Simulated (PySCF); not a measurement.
One ligand Y is varied and pulled off as a radical: Zn(NH2)1–Y. Isolated molecules, 0 K electronic values unless said otherwise. One relaxed conformer stands for each flexible species; it need not be the lowest. Multiplicities are imposed; where one is given, others were not computed. Strings in code marks are SMILES.

Quantity: electronic energy of homolysis of the metal–ligand bond (relaxed doublet parts, no counterpoise, zero-point or spin–orbit term), in kcal/mol.

Starting species: [Zn(NH2)] (neutral, multiplicity 2). Species formed or compared: Cl: [Zn(NH2)(Cl)] (neutral, multiplicity 1), with this geometry (Å):

```xyz
5

Zn    -0.0495     0.0872    -0.0566
N     -0.4785    -1.0279    -1.4411
H      0.0891    -1.8843    -1.4642
H     -0.3609    -0.5918    -2.3642
Cl     0.2150     1.3556     1.6141
```

**Question.** Estimate the electronic energy of homolysis of the metal–ligand bond (relaxed doublet parts, no counterpoise, zero-point or spin–orbit term) that B3LYP/6-31G* (LANL2DZ on Zn) // TPSS-D3(BJ)/def2-SVP (PySCF) returns for this input.

**Answer.** 93.4 kcal/mol.
